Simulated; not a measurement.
**C3HN+ (doublet): geometry and frequencies at several levels**

The task here is to estimate one member of a computed series from the others.

Method: the levels named in each step.

## The system as given

Bond lengths: C1–C2 1.234 Å, C2–C3 1.333 Å, C3–N4 1.179 Å, C1–H5 1.079 Å. Angles: C1–C2–C3 180.0°, C2–C1–H5 180.0°, C2–C3–N4 180.0°.

Structure file:

```xyz
5

C     0.0000    0.0000   -1.2936
C     0.0000    0.0000   -0.0599
C     0.0000    0.0000    1.2733
N     0.0000    0.0000    2.4528
H     0.0000    0.0000   -2.3726
```

Set-up of the first run:

Input file input.yaml:

```yaml
crystal:
  periodic: [false, false, false]
  atoms:
    - { symbol: C, position_ang: [0.0, 0.0, -1.29363008] }
    - { symbol: C, position_ang: [0.0, 0.0, -0.05986264] }
    - { symbol: C, position_ang: [0.0, 0.0, 1.27332579] }
    - { symbol: "N", position_ang: [0.0, 0.0, 2.45277428] }
    - { symbol: H, position_ang: [0.0, 0.0, -2.37260735] }
magnetization:
  spin_polarized: true
  initial_magnetization: 1
total_charge: 1
basis:
  gaussian: { orbitals: def2-TZVPP }
hamiltonian:
  xc: pbe0
  dispersion: d4
phonons: {}
```

Started as:

```
> dft run input.yaml --threads 2 --pin off --max-ram 5120MiB --backend cpu --events-out ev --progress --plain --runs-dir out
```

Among the steps run: Frequencies, PBE0-D4/def2-TZVPP; Relaxation, PBE-D4/def2-TZVPP; Frequencies, PBE-D4/def2-TZVPP; Relaxation, r2SCAN-D4/def2-TZVPP; Frequencies, r2SCAN-D4/def2-TZVPP; Relaxation, B3LYP-D4/def2-TZVPP; Frequencies, B3LYP-D4/def2-TZVPP; Relaxation, B2PLYP/def2-TZVPP.

One of the session's tables, all rows but one given; the rest of the session is left out.

| level | C1–C2 (Å) | C2–C3 (Å) | C3–N4 (Å) | rotational constants (MHz) |
| --- | --- | --- | --- | --- |
| PBE-D4/def2-TZVPP | ? | ? | ? | ? |
| r2SCAN-D4/def2-TZVPP | 1.2377 | 1.3292 | 1.1864 | 4555 |
| B3LYP-D4/def2-TZVPP | 1.2333 | 1.3337 | 1.1803 | 4564.9 |
| B2PLYP/def2-TZVPP | 1.2391 | 1.3364 | 1.1813 | 4543.3 |

**Question.** Estimate the row for PBE-D4/def2-TZVPP.

**Answer.** C1–C2 (Å): 1.2452; C2–C3 (Å): 1.3380; C3–N4 (Å): 1.1951; rotational constants (MHz): 4494.8. In the column «C1–C2 (Å)» it is the highest.

Time and hardware: 8 timed runs behind this (inputs of 5 atoms) took 25 s to 2.2 min of wall time each (median 94 s), on 2 threads of Intel Xeon at 2.5 GHz (Skylake/Cascade Lake). Of these: B3LYP-D4/def2-TZVPP relaxation, 25 s; PBE-D4/def2-TZVPP relaxation, 35 s; PBE-D4/def2-TZVPP vibrational analysis, 83 s; B2PLYP/def2-TZVPP relaxation, 1.8 min; PBE0-D4/def2-TZVPP vibrational analysis, 2.2 min; r2SCAN-D4/def2-TZVPP vibrational analysis, 2.2 min. This isn't a like-for-like benchmark. The hosts were shared with other jobs. The program was a development build.
